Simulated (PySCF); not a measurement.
# The first ionisation energy along the halogens

All values are computed (PySCF 2.14, energy differences of UHF-based or UKS calculations, no spin-orbit coupling). Values in eV. The last column holds reference values (NIST; (s) semi-empirical, (t) theoretical, else measured). Unmarked ones compare directly (S terms, centres of terms, or small fine structure); those marked * lie between the lowest fine-structure levels and include a spin-orbit shift.

| element | configurations | UHF | MP2 (valence) | SCS-MP2 (valence) | CCSD (valence) | CCSD(T) (valence) | r2SCAN | reference |
| --- | --- | --- | --- | --- | --- | --- | --- | --- |
| F (def2-TZVP, non-relativistic) | [He] 2s2 2p5 → [He] 2s2 2p4 | 15.655 | 17.207 | 17.192 | 17.106 | 17.148 | 17.517 | 17.427 |
| Br (def2-TZVP, non-relativistic) | [Ar] 3d10 4s2 4p5 → [Ar] 3d10 4s2 4p4 | 10.761 | 11.570 | 11.567 | 11.570 | 11.604 | n/a | 11.844 |
| I (def2-TZVP with the def2 core potential (28 electrons), ECP) | [Kr] 4d10 5s2 5p5 → [Kr] 4d10 5s2 5p4 | 9.551 | 10.254 | 10.252 | 10.272 | 10.304 | 10.538 | 10.519 |
| At (def2-TZVP with the def2 core potential (60 electrons), ECP) | [Xe] 4f14 5d10 6s2 6p5 → [Xe] 4f14 5d10 6s2 6p4 | 8.977 | 9.652 | 9.656 | 9.686 | 9.717 | 9.923 | 9.318 * |

**Question.** Fill in the row of Cl (def2-TZVP, non-relativistic) ([Ne] 3s2 3p5 → [Ne] 3s2 3p4).

**Answer.** UHF 11.773; MP2 (valence) 12.711; SCS-MP2 (valence) 12.707; CCSD (valence) 12.671; CCSD(T) (valence) 12.708; r2SCAN 13.019; reference 12.974 (eV).

For At a determinant mixes LS terms or the coupling is close to jj, so these rows are model values.

"Valence" correlates the outer s and p shells and, in groups 3 to 12 and the f block, the outer d or f shell, open or full, or the next shell where the ion has no valence electron left; the wider scheme adds the next inner shell.
